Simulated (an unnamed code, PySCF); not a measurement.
Wanted: the gas-phase enthalpy of formation of CC(F)(F)C=O [2,2-difluoropropanal] at 298 K. Reaction (SMILES): CC(F)(F)C=O + 4 C (CH4) → C=O (CH2O) + 2 CC (C2H6) + 2 CF (CH3F) [fluoromethane]; bond separation energy.

Structures are relaxed separately at B3LYP-D3(BJ)/def2-TZVP in the unnamed code, one conformer each, not searched for the lowest. Valence correlation only, unless marked. Open shells are spin-unrestricted. No spin-orbit coupling. Non-relativistic. CBS marks a two-point X^-3 extrapolation of the correlation energy; Hartree-Fock from the larger set. [CCSD(T)-MP2]/basis is that difference in the basis named. Thermal terms are rigid-rotor harmonic-oscillator values from B3LYP-D3(BJ) frequencies (unnamed code or PySCF) at 298.15 K and 1 atm. 1 Eh = 627.5095 kcal/mol. PBE is always shown; the other two functionals were drawn at random. The atomisation route leaves out scalar relativity and anharmonic zero-point terms, the atoms' spin-orbit terms, and in the frozen-core level the core correlation. Atomic data: G2/97 table in ASE.

Tabulated enthalpies of formation of the partners: C (CH4) -17.8 kcal/mol, ATcT 1.112; C=O (CH2O) -26.1 kcal/mol, ATcT 1.112; CC (C2H6) -20.0 kcal/mol, ATcT 1.112; CF (CH3F) -56.5 kcal/mol, ATcT 1.112.

```json
[
 {"level": "PBE/def2-TZVPD (unnamed code)", "computed ΔH of the reaction (kcal/mol)": "34.0", "ΔHf by atomisation and measured atoms (kcal/mol)": "-176.4"},
 {"level": "B3LYP-D3(BJ)/def2-TZVPD (unnamed code + dftd3)", "computed ΔH of the reaction (kcal/mol)": "32.8", "ΔHf by atomisation and measured atoms (kcal/mol)": "-140.2"},
 {"level": "PBE0-D4/def2-TZVPD (unnamed code + dftd4)", "computed ΔH of the reaction (kcal/mol)": "34.1", "ΔHf by atomisation and measured atoms (kcal/mol)": "-148.3"},
 {"level": "RI-MP2/CBS(cc-pVTZ,cc-pVQZ)+[CCSD(T)-MP2]/cc-pVTZ (unnamed code)", "computed ΔH of the reaction (kcal/mol)": "34.7", "ΔHf by atomisation and measured atoms (kcal/mol)": "-143.2"}
]
```

**Question.** Derive ΔHf from the reaction at each level, and compare how far the levels part by the two routes.

**Answer.** 
The partners sum to -107.9 kcal/mol (products minus other reactants), so ΔHf = (-107.9 - ΔH):
- PBE/def2-TZVPD: -141.9
- B3LYP-D3(BJ)/def2-TZVPD: -140.7
- PBE0-D4/def2-TZVPD: -142.0
- RI-MP2/CBS(cc-pVTZ,cc-pVQZ)+[CCSD(T)-MP2]/cc-pVTZ: -142.6
All levels span 1.9 kcal/mol by the reaction and 36.2 by atomisation; without PBE they span 1.9 and 8.1. The target has no sound value in the tables used.
